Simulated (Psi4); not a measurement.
# NH3 (ammonia) at MP2/def2-SVP (density fitting, density fitting for correlation, sweep point 7)

What is the vertical singlet–triplet gap of NH3 (ammonia) at MP2/def2-SVP (density fitting, density fitting for correlation, sweep point 7)? 

The calculation is run with Psi4 1.11.

4 further runs of the same task are left out: 4 set aside as unsound or not needed.

## (1) The molecule

The species is NH3 (4 atoms), meant as a singlet with charge 0. SMILES: `N`. The shape is that of a PBE0-D4/def2-TZVP optimisation.

Bond lengths: N1–H2 1.013 Å, N1–H3 1.013 Å, N1–H4 1.013 Å. Angles: H2–N1–H3 107.1°, H2–N1–H4 107.1°, H3–N1–H4 107.1°.

## (2) The energy at MP2/def2-SVP (density fitting, density fitting for correlation, sweep point 7)

calc.inp reads:

```
memory 1.6 GB

molecule system {
  N     -0.069910     0.249470     0.110930
  H      0.490470    -0.301820     0.749180
  H     -0.887480    -0.301940    -0.118910
  H      0.466920     0.354280    -0.741200
  symmetry c1
}

set basis def2-SVP
set puream true
set scf_type df
set num_frozen_docc 1
set d_convergence 1e-10
set e_convergence 1e-10

energy("mp2")
```

The run is started by

```sh
$ psi4 -i calc.inp -o calc.out -n 1
```

calc.out:

```text
[...]
  Running in c1 symmetry.
[...]
  Nuclear repulsion =   11.949539011427511
[...]
  Multiplicity = 1
[...]
  Nalpha       = 5
  Nbeta        = 5
[...]
    Number of basis functions: 29
[...]
   @DF-RHF iter   1:   -56.07243790959465   -4.09617e-01   1.35428e-02 DIIS/ADIIS
[...]
   @DF-RHF iter  12:   -56.14873108390596    2.13163e-14   1.48166e-11 DIIS
[...]
    Orbital Energies [Eh]
    ---------------------
    Doubly Occupied:
       1A    -15.534834     2A     -1.118631     3A     -0.620693
       4A     -0.620688     5A     -0.419485
[...]
  @DF-RHF Final Energy:   -56.14873108390596
   => Energetics <=
    Nuclear Repulsion Energy =             11.9495390114275111
    One-Electron Energy =                 -99.5678803122244034
    Two-Electron Energy =                  31.4696102168909242
    Total Energy =                        -56.1487310839059575
[...]
 Multipole Moments:
 ------------------------------------------------------------------------------------
     Multipole            Electronic (a.u.)      Nuclear  (a.u.)        Total (a.u.)
 ------------------------------------------------------------------------------------
 L = 1.  Multiply by 2.5417464519 to convert [e a0] to [Debye]
 Dipole X            :         -0.0427202            0.2156503            0.1729300
 Dipole Y            :          0.1524230           -0.7695439           -0.6171209
 Dipole Z            :          0.0677776           -0.3421840           -0.2744064
 Magnitude           :                                                    0.6971671
[...]
```

Wall time 2.7 s (1 thread of Intel Xeon at 2.70GHz, shared host); peak memory 0.19 GiB.

## (3) The triplet, same level

calc.in reads:

```
memory 1600 MB

molecule {
  0 3
  N     -0.069910     0.249470     0.110930
  H      0.490470    -0.301820     0.749180
  H     -0.887480    -0.301940    -0.118910
  H      0.466920     0.354280    -0.741200
  units angstrom
  symmetry c1
}

set basis def2-SVP
set reference uhf
set puream true
set scf_type df
set num_frozen_docc 1
set d_convergence 1e-10
set e_convergence 1e-10
set maxiter 100

energy_value, wavefunction = energy('mp2', return_wfn=True)
print_variables()
```

The run is started by

```sh
$ psi4 -i calc.in -o calc.out -n 1
```

calc.out:

```text
[...]
  Running in c1 symmetry.
[...]
  Nuclear repulsion =   11.949539011427511
[...]
  Multiplicity = 3
[...]
  Nalpha       = 6
  Nbeta        = 4
[...]
    Number of basis functions: 29
[...]
   @DF-UHF iter   1:   -55.89269124096693   -2.29870e-01   6.39773e-03 ADIIS/DIIS
[...]
   @DF-UHF iter  16:   -55.91490141321851   -7.10543e-14   2.32757e-11 DIIS
[...]
   @S^2 Observed:                2.005122776E+00
[...]
    Orbital Energies [Eh]
    ---------------------
    Alpha Occupied:
       1A    -15.716644     2A     -1.312410     3A     -0.759732
       4A     -0.759728     5A     -0.690890     6A     -0.110006
    Alpha Virtual:
       7A      0.182734     8A      0.182736     9A      0.649978
      10A      0.649985    11A      0.770651    12A      0.789857
      13A      0.973601    14A      0.973602    15A      1.043742
      16A      1.356592    17A      1.356603    18A      1.814505
      19A      1.855414    20A      2.008145    21A      2.008155
      22A      2.322371    23A      2.322378    24A      2.645524
      25A      3.013665    26A      3.013674    27A      3.126443
[...]
  @DF-UHF Final Energy:   -55.91490141321851
   => Energetics <=
    Nuclear Repulsion Energy =             11.9495390114275111
    One-Electron Energy =                 -98.1076765188373088
    Two-Electron Energy =                  30.2432360941912961
    Total Energy =                        -55.9149014132185087
  UHF NO Occupations:
  HONO-2 :    4  A 1.9982060
  HONO-1 :    5  A 1.0000000
[...]
 Multipole Moments:
 ------------------------------------------------------------------------------------
     Multipole            Electronic (a.u.)      Nuclear  (a.u.)        Total (a.u.)
 ------------------------------------------------------------------------------------
 L = 1.  Multiply by 2.5417464519 to convert [e a0] to [Debye]
 Dipole X            :         -0.3020865            0.2156503           -0.0864362
 Dipole Y            :          1.0779554           -0.7695439            0.3084116
 Dipole Z            :          0.4792952           -0.3421840            0.1371112
 Magnitude           :                                                    0.3484084
[...]
```

It took 2.8 s on 1 thread of Intel Xeon at 2.70GHz, shared host; peak memory 0.19 GiB.

## (4) Summary of results

At MP2/def2-SVP (density fitting, density fitting for correlation, sweep point 7), 1 core orbital frozen:

| quantity | value |
| --- | --- |
| singlet: total energy | -56.33497 Eh |
| singlet: HOMO energy (Hartree–Fock orbitals) | -11.41 eV |
| singlet: LUMO energy (Hartree–Fock orbitals) | 4.83 eV |
| singlet: HOMO–LUMO gap (Hartree–Fock orbitals) | 16.24 eV |
| singlet: correlation energy (1 core orbital frozen) | -186.2 mEh |
| triplet: total energy | -56.07367 Eh |
| triplet: HOMO energy (Hartree–Fock orbitals) (highest over α and β) | -2.99 eV |
| triplet: LUMO energy (Hartree–Fock orbitals) (lowest over α and β) | 0.23 eV |
| triplet: correlation energy (1 core orbital frozen) | -158.8 mEh |
| triplet: ⟨S²⟩ of the reference determinant | 2.005 |
| vertical energy of the triplet above the singlet | 7.111 eV |

**Reading.** At this shape the triplet lies 7.11 eV (686 kJ/mol) above the singlet.
